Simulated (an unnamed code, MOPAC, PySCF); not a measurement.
Pair of molecules: HF (SMILES F) (first 2 atoms) with HF (SMILES F); geometry from B3LYP-D3(BJ)/def2-TZVP.
(charge 0, multiplicity 1):
```
atom    x (Å)    y (Å)    z (Å)
----  -------  -------  -------
F     -0.0844   0.7166  -0.1492
H     -0.0478   0.5509   0.7670
F      0.3556  -0.0659   2.4152
H      1.0305  -0.7027   2.4125
```

Counterpoise-corrected where a basis set is named; no monomer relaxation. Rows marked so take none.

Cores are frozen in the correlated methods. CBS(a, b) extrapolates the correlation energy as X⁻³ and adds the Hartree–Fock energy of set b. Rows in 3-21G, 6-31G*, STO-3G carry no dispersion term and start afresh at each structure (6-31G* with six Cartesian d functions). MP2/6-31G* freezes PySCF's default core. The state that PM3, PM6, PM7 reach isn't checked; PM7 holds dispersion and hydrogen-bond terms.

The values were computed with the unnamed code (Gaussian basis) for Hartree–Fock, density functionals and correlated methods; MOPAC for PM3, PM6, PM7 (differences of heats of formation); PySCF for 3-21G rows, 6-31G* rows, STO-3G rows, the dispersion terms. Values without a source in brackets are computed.

Other levels give for the interaction energy: PBE/def2-TZVPPD -202.1; B3LYP/def2-TZVPPD -193.0; B3LYP-D3(BJ)/def2-TZVPPD -209.2; wB97M-V/def2-TZVPPD -203.5; CCSD(T)/CBS(aug-cc-pVTZ, aug-cc-pVQZ) -203.8 meV.

What do these common cheap choices give for the same quantity: PM3, PM6, PM7, HF/STO-3G (no counterpoise), HF/3-21G (no counterpoise), B3LYP/3-21G (no counterpoise), B3LYP/6-31G*, MP2/6-31G*?

PM3 -230.5; PM6 164.7; PM7 274.1; HF/STO-3G (no counterpoise) -211.8; HF/3-21G (no counterpoise) -473.0; B3LYP/3-21G (no counterpoise) -608.5; B3LYP/6-31G* -235.2; MP2/6-31G* -209.5 meV. They span -608.5 to 274.1 meV.

The unnamed code is a first-principles code.
